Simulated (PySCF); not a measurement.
Substituent effects on chemical shifts

Parent skeleton `[CH:1]#[C:2][CH3:3]`; one hydrogen on atom 3 is replaced by X. Hydrogens on one atom are averaged.

A single conformation, isolated molecule, non-relativistic Hamiltonian, equivalent nuclei averaged. Shieldings: GIAO PBE0/pcSseg-1; geometry from PBE0-D3(BJ)/def2-SVP; PySCF.

Shifts are taken against calculated references (same method and geometry level): ¹³C (σref 184.41), ¹H (σref 31.27) vs TMS.

Parent (X = H): C1 73.5, C2 82.3, C3 4.2, H(C1) 1.65, H(C3) 1.83 ppm. Effects are Δδ = δ(X) − δ(H), positive for deshielding.

Problem. Give Δδ (ppm) for X = NH2, BCl2, B(OH)2.

Solution. 
```csv
X,SMILES,C1,C2,C3,H(C1),H(C3)
NH2,C#CCN,+2.7,+6.2,+30.0,+0.45,+1.49
BCl2,C#CCB(Cl)Cl,+5.4,-4.0,+15.4,+0.29,+0.51
B(OH)2,C#CCB(O)O,+0.8,+5.0,+1.3,+0.20,-0.09
```

Problem. Which position responds most, and to which substituents?

Solution. C3: from +1.3 ppm with B(OH)2 to +30.0 ppm with NH2.

Cost: 4 timed runs behind this (PBE0/pcSseg-1 NMR shielding; inputs of 7 to 11 atoms) needed 1.9 to 10 s of wall time each, on one thread (processor not recorded).
